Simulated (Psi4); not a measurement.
# M06-2X/cc-pVDZ run of CH7AlSi (SMILES [CH3][AlH][SiH3])

Aim: the vertical singlet–triplet gap of CH7AlSi at M06-2X/cc-pVDZ, from 2 runs. 

Program for the calculation: Psi4 1.11.

2 further runs of the same task are left out: 2 set aside as unsound or not needed. Runs told in other sessions of the task aren't counted.

### Step 1. The system as given

The species is CH7AlSi (10 atoms), meant as a singlet with charge 0. As SMILES, `[CH3][AlH][SiH3]`. The coordinates come from a PBE0-D4/def2-TZVP relaxation.

Bond lengths: C1–Al2 1.953 Å, Al2–Si3 2.461 Å, C1–H4 1.096 Å, C1–H5 1.092 Å, C1–H6 1.096 Å, Al2–H7 1.593 Å, Si3–H8 1.494 Å, Si3–H9 1.494 Å, Si3–H10 1.490 Å. Some angles: C1–Al2–Si3 120.6°, C1–Al2–H7 118.9°, Si3–Al2–H7 120.4°, Al2–C1–H4 110.5°, Al2–C1–H5 113.7°, Al2–C1–H6 110.2°, Al2–Si3–H8 110.9°, Al2–Si3–H9 110.7°, Al2–Si3–H10 114.1°, H4–C1–H5 108.0°.

### Step 2. The energy at M06-2X/cc-pVDZ

File calc.inp:

```
memory 2200 MB

molecule {
  0 1
  C     -1.428400     0.967200    -0.792400
  Al     0.409100     0.309500    -0.720900
  Si     1.161700    -1.107300     1.145400
  H     -1.909200     0.659300    -1.727500
  H     -2.050600     0.624100     0.036600
  H     -1.438000     2.063000    -0.790400
  H      1.416900     0.709200    -1.887700
  H      0.334900    -2.347600     1.241000
  H      1.000200    -0.395000     2.448500
  H      2.586600    -1.533600     1.050400
  symmetry c1
  no_reorient
  no_com
}

set basis cc-pVDZ
set puream true
set e_convergence 1e-09
set d_convergence 1e-08
set scf_type pk
set dft_radial_points 99
set dft_spherical_points 590

energy("m06-2x")
print_variables()
```

Run with:

```console
$ psi4 -n 1 calc.inp calc.out
```

calc.out, cut to the lines that bear on the results:

```text
[...]
  Running in c1 symmetry.
[...]
  Nuclear repulsion =  127.815678252016312
[...]
  Multiplicity = 1
[...]
  Nalpha       = 20
  Nbeta        = 20
[...]
    Number of basis functions: 85
[...]
   @RKS iter   1:  -573.94760522309389   -5.68153e-01   6.82522e-03 ADIIS/DIIS
[...]
   @RKS iter  10:  -574.13427168763167   -6.25278e-12   6.26149e-09 DIIS
[...]
    Orbital Energies [Eh]
    ---------------------
    Doubly Occupied:
       1A    -67.003518     2A    -56.866379     3A    -10.522464
       4A     -5.537451     5A     -4.382826     6A     -3.845428
       7A     -3.845323     8A     -3.844821     9A     -2.886283
      10A     -2.880835    11A     -2.880121    12A     -0.768750
      13A     -0.600062    14A     -0.461341    15A     -0.456052
      16A     -0.449433    17A     -0.393705    18A     -0.393002
      19A     -0.341034    20A     -0.303489
[...]
  @RKS Final Energy:  -574.13427168763167
   => Energetics <=
    Nuclear Repulsion Energy =            127.8156782520163119
    One-Electron Energy =               -1048.2130778296996141
    Two-Electron Energy =                 368.8608746343063558
    DFT Exchange-Correlation Energy =     -22.5977467442547386
    Empirical Dispersion Energy =           0.0000000000000000
    VV10 Nonlocal Energy =                  0.0000000000000000
    Total Energy =                       -574.1342716876316672
[...]
 Multipole Moments:
 ------------------------------------------------------------------------------------
     Multipole            Electronic (a.u.)      Nuclear  (a.u.)        Total (a.u.)
 ------------------------------------------------------------------------------------
 L = 1.  Multiply by 2.5417464519 to convert [e a0] to [Debye]
 Dipole X            :        -24.8121121           24.4766776           -0.3354345
 Dipole Y            :         11.3695129          -11.1420142            0.2274987
 Dipole Z            :         -4.4985334            4.3093315           -0.1892020
 Magnitude           :                                                    0.4472911
[...]
```

Wall time 29 s (1 thread of Intel Xeon 6975P-C (Granite Rapids), shared host); peak memory 1.4 GiB.

### Step 3. The triplet: energy and gradient at UM06-2X/cc-pVDZ

File ch7alsi.in:

```
memory 2.2 GB

molecule {
  0 3
  C     -1.428400     0.967200    -0.792400
  Al     0.409100     0.309500    -0.720900
  Si     1.161700    -1.107300     1.145400
  H     -1.909200     0.659300    -1.727500
  H     -2.050600     0.624100     0.036600
  H     -1.438000     2.063000    -0.790400
  H      1.416900     0.709200    -1.887700
  H      0.334900    -2.347600     1.241000
  H      1.000200    -0.395000     2.448500
  H      2.586600    -1.533600     1.050400
  symmetry c1
  no_reorient
  no_com
}

set basis cc-pVDZ
set reference uks
set puream true
set e_convergence 1e-09
set d_convergence 1e-08
set scf_type pk
set dft_radial_points 99
set dft_spherical_points 590
set maxiter 100

e, wfn = gradient("m06-2x", return_wfn=True)
oeprop(wfn, "MAYER_INDICES", "DIPOLE", "WIBERG_LOWDIN_INDICES")
```

Run with:

```console
$ psi4 ch7alsi.in ch7alsi.out -n 1
```

ch7alsi.out, cut to the lines that bear on the results:

```text
[...]
  Running in c1 symmetry.
[...]
  Nuclear repulsion =  127.815678252016312
[...]
  Multiplicity = 3
[...]
  Nalpha       = 21
  Nbeta        = 19
[...]
    Number of basis functions: 85
[...]
   @UKS iter   1:  -573.80049669888069   -4.21045e-01   6.83304e-03 DIIS/ADIIS
[...]
   @UKS iter  16:  -573.99270819346657   -3.17186e-11   9.83806e-09 DIIS
[...]
   @S^2 Observed:                2.003837076E+00
[...]
  @UKS Final Energy:  -573.99270819346657
   => Energetics <=
    Nuclear Repulsion Energy =            127.8156782520163119
    One-Electron Energy =               -1047.2132555411976682
    Two-Electron Energy =                 367.9722617133732570
    DFT Exchange-Correlation Energy =     -22.5673926176584558
    Empirical Dispersion Energy =           0.0000000000000000
    VV10 Nonlocal Energy =                  0.0000000000000000
    Total Energy =                       -573.9927081934665694
  UHF NO Occupations:
  HONO-2 :   19  A 1.9993000
  HONO-1 :   20  A 1.0000000
[...]
  -Total Gradient:
     Atom            X                  Y                   Z
    ------   -----------------  -----------------  -----------------
       1        0.011267987497     0.000468523338    -0.008092165199
       2       -0.001349775318    -0.017890973474     0.030083790558
       3       -0.008666759105     0.017855113686    -0.024197373053
       4       -0.001421373763     0.006041525318     0.003374119198
       5        0.004834092154     0.000680215475    -0.003300772035
       6       -0.004316432443    -0.003892893466    -0.003154955567
       7       -0.007581507284     0.006706175509    -0.006783077205
       8        0.004423150292    -0.000137253042     0.003166891420
       9        0.002845414416    -0.004463594010     0.000241951257
      10       -0.000126670471    -0.005328086638     0.008653750660
[...]
```

Run time: 72 s. Hardware: 1 thread of Intel Xeon 6975P-C (Granite Rapids), shared host; peak memory 1.4 GiB.

### Step 4. Results

Level: M06-2X/cc-pVDZ.

| quantity | value |
| --- | --- |
| singlet: total energy | -574.13427 Eh |
| singlet: dipole moment | 1.14 D |
| singlet: HOMO energy | -8.26 eV |
| singlet: LUMO energy | -1.06 eV |
| singlet: HOMO–LUMO gap | 7.20 eV |
| triplet: total energy | -573.99271 Eh |
| triplet: dipole moment | 1.93 D |
| triplet: HOMO energy (highest over α and β) | -4.41 eV |
| triplet: ⟨S²⟩ | 2.004 |
| triplet: largest force on an atom | 1.801 eV/Å |
| vertical energy of the triplet above the singlet | 3.852 eV |

What this shows: At this shape the triplet lies 3.85 eV (372 kJ/mol) above the singlet. With no_com the log's rotational constants are taken about the origin, not the centre of mass, so they aren't the molecule's.
